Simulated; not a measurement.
Input file:

```yaml
crystal:
  periodic: [false, false, false]
  atoms:
    - {symbol: Br, position_ang: [-2.137465, 0.234988, 0.000000]}
    - {symbol: H, position_ang: [-0.031465, 0.234988, 0.000000]}
    - {symbol: O, position_ang: [0.958535, 0.234988, 0.000000]}
    - {symbol: H, position_ang: [1.210394, -0.704963, 0.000000]}
basis:
  gaussian: {orbitals: cc-pVDZ}
magnetization: {spin_polarized: true, initial_magnetization: 1}
correlation: {method: bccd, electrons: outside_noble_gas, diis_vectors: 4}
output: {forces: true}
```

```sh
$ dft run in.yaml --threads 1 --pin off --events-out ev --progress --plain --max-ram 2393MiB
```

Log:

```
531 factors; integrals over basis functions are off by at most 1.4e-3 eV
mean field evaluation 1: about -72063.9864 eV, gradient 2.3e1 eV
mean field evaluation 2: about -72063.9964 eV, gradient 2.3e1 eV
mean field evaluation 4: about -72066.1309 eV, gradient 1.5e0 eV
mean field evaluation 8: about -72066.1546 eV, gradient 4.5e-4 eV
mean field evaluation 16: about -72063.9861 eV, gradient 2.3e1 eV
mean field evaluation 32: about -72066.1546 eV, gradient 2.1e-5 eV
mean field evaluation 64: about -72066.0537 eV, gradient 1.6e-1 eV
mean field evaluation 96: about -72059.4883 eV, gradient 2.9e1 eV
mean field evaluation 128: about -72066.1322 eV, gradient 1.5e0 eV
mean field evaluation 160: about -72066.1393 eV, gradient 5.6e-6 eV
...
cycle   9  -8.77470803 eV  change    4.2e-7 eV  update   2.5e-6
cycle  10  -8.77470824 eV  change   -2.1e-7 eV  update   8.7e-7
cycle  11  -8.77470831 eV  change   -6.6e-8 eV  update   2.4e-7
cycle  12  -8.77470825 eV  change    5.8e-8 eV  update   1.2e-7
cycle  13  -8.77470824 eV  change    7.7e-9 eV  update   2.7e-8
cycle  14  -8.77470825 eV  change   -7.4e-9 eV  update   1.6e-8
cycle  15  -8.77470825 eV  change   7.8e-10 eV  update   1.1e-8
cycle  16  -8.77470826 eV  change   -1.4e-8 eV  update   8.7e-9
cycle  17  -8.77470825 eV  change    1.8e-8 eV  update   8.3e-9
cycle  18  -8.77470824 eV  change    5.8e-9 eV  update   5.8e-9
the calculation of the forces begins
the multipliers restart with 30 DIIS vectors
Total energy: -72074.92932137 eV, -2648.7047984186 hartree
Atom 0 at    -2.137465     0.234988     0.000000 Å, force    -0.976266     0.001613    -0.000000 eV/Å
Atom 1 at    -0.031465     0.234988     0.000000 Å, force     1.926038    -0.233345     0.000000 eV/Å
Atom 2 at     0.958535     0.234988     0.000000 Å, force    -0.598742    -0.180934    -0.000000 eV/Å
Atom 3 at     1.210394    -0.704963     0.000000 Å, force    -0.351030     0.412666    -0.000000 eV/Å
Dipole moment:    -0.369825    -0.307320     0.000000 e Å
```

Forces (eV/Å):
```
Br  -0.976  0.002  0.000
H    1.926 -0.233  0.000
O   -0.599 -0.181  0.000
H   -0.351  0.413  0.000
```

Ran on 1 thread of Arm Neoverse V1, shared host: 45 s wall, 0.21 GiB peak host memory.
